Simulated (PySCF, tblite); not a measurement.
Isomers of C4H9N2 (doublet state). Calculated harmonic vibrations of the isolated species, GFN2-xTB (tblite), most abundant isotopes, no scaling. Against measured fundamentals such values can be off by several per cent, at times by over 20. One conformer each. Open shells enter through the occupations alone, without spin polarisation, and single modes of such species can be off by tens of per cent.

Electronic energies: B3LYP/pcH-1 single points on the GFN2-xTB geometries (PySCF, gas phase).

| SMILES | electronic energy, lowest = 0 (kcal/mol) |
| --- | --- |
| [H]/N=C(/C[CH2])CN | 28.9 |
| [H]/N=C(/C)[CH]NC | 7.8 |
| C/N=C/[C](C)N | 0.0 |
| [H]/N=[C]\CCCN | 30.2 |
| C=C[C](N)CN | 10.2 |
| [H]/N=C(\C)C[N]C | 28.0 |

Q: How do GFN2-xTB zero-point energies change the relative energies?

A: 
| SMILES | ZPE (kcal/mol) | of it from modes above 1550 cm⁻¹ | electronic (kcal/mol) | with ZPE, lowest = 0 (kcal/mol) | lowest mode (cm⁻¹) | rings |
| --- | --- | --- | --- | --- | --- | --- |
| C/N=C/[C](C)N | 78.5 | 41.6 | 0.0 | 0.0 | 70 | 0 |
| [H]/N=C(/C)[CH]NC | 79.2 | 42.0 | 7.8 | 8.5 | 96 | 0 |
| C=C[C](N)CN | 79.3 | 45.5 | 10.2 | 11.0 | 81 | 0 |
| [H]/N=C(\C)C[N]C | 78.4 | 40.9 | 28.0 | 27.8 | 62 | 0 |
| [H]/N=C(/C[CH2])CN | 78.4 | 45.1 | 28.9 | 28.7 | 67 | 0 |
| [H]/N=[C]\CCCN | 79.0 | 44.2 | 30.2 | 30.7 | 53 | 0 |

The zero-point energies span 0.9 kcal/mol, from `[H]/N=C(/C[CH2])CN` to `C=C[C](N)CN`. The order is unchanged.

Q: And how do the electronic energies of GFN2-xTB itself compare?

A: `C/N=C/[C](C)N` 0.0; `[H]/N=C(/C)[CH]NC` 5.8; `C=C[C](N)CN` 20.6; `[H]/N=C(\C)C[N]C` 22.8; `[H]/N=C(/C[CH2])CN` 40.2; `[H]/N=[C]\CCCN` 38.8 kcal/mol, lowest = 0. Against the energies above, taken from the same isomer `C/N=C/[C](C)N`, the largest difference is 11.3 kcal/mol.

Q: What do entropy and thermal enthalpy add at 298.15 K and 1 bar (rigid rotor, harmonic oscillator, one conformer each)?

A: 
```csv
SMILES,point group,symmetry number,S (cal/(mol K)),H − H(0) (kcal/mol),ZPE + H − H(0) − TS (kcal/mol)
C/N=C/[C](C)N,C1,1,87.4,5.63,58.1
[H]/N=C(/C)[CH]NC,C1,1,86.3,5.51,59.0
C=C[C](N)CN,C1,1,84.0,5.30,59.6
[H]/N=C(\C)C[N]C,C1,1,85.8,5.37,58.2
[H]/N=C(/C[CH2])CN,C1,1,87.0,5.56,58.0
[H]/N=[C]\CCCN,C1,1,87.6,5.47,58.4
```

S holds R ln(2S + 1) for the spin.

Wall times with 15 atoms in the input: PySCF (6 runs), 38 to 91 s each. They ran on one thread of various AMD EPYC and Arm Neoverse processors. Each time covers all that its run computed. The hosts were shared with other jobs, which can slow a run.
